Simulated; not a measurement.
The input, for the program:

```yaml
crystal:
  periodic: [false, false, false]
  atoms:
    - {symbol: Br, position_ang: [0.000000, 0.000000, 0.000000]}
    - {symbol: Na, position_ang: [0.000000, 0.000000, 6.887000]}
basis:
  gaussian: {orbitals: cc-pVDZ}
correlation: {method: fic_mrcisd_q, electrons: outside_noble_gas, active_space: {window: {electrons: 2, orbitals: 2}, places: [1, 2]}}
```

```sh
$ dft run in.yaml --threads 1 --pin off --events-out ev --progress --plain --max-ram 2393MiB
```

Task: One thing in this input was set wrong on purpose, beside settings that are merely unusual. What is the gravest fault, and what does the program do?

Result: Two definitions of the active space. How the run ends: refused.
```
Error: invalid value for `correlation.active_space`: name one of window, places and ras
```

Cost: the run behind this (2 atoms in its input) lasted 0.03 s of wall time on one thread of Intel Xeon Platinum 8581C. The host was shared, so the time is rough. The program was a development build.
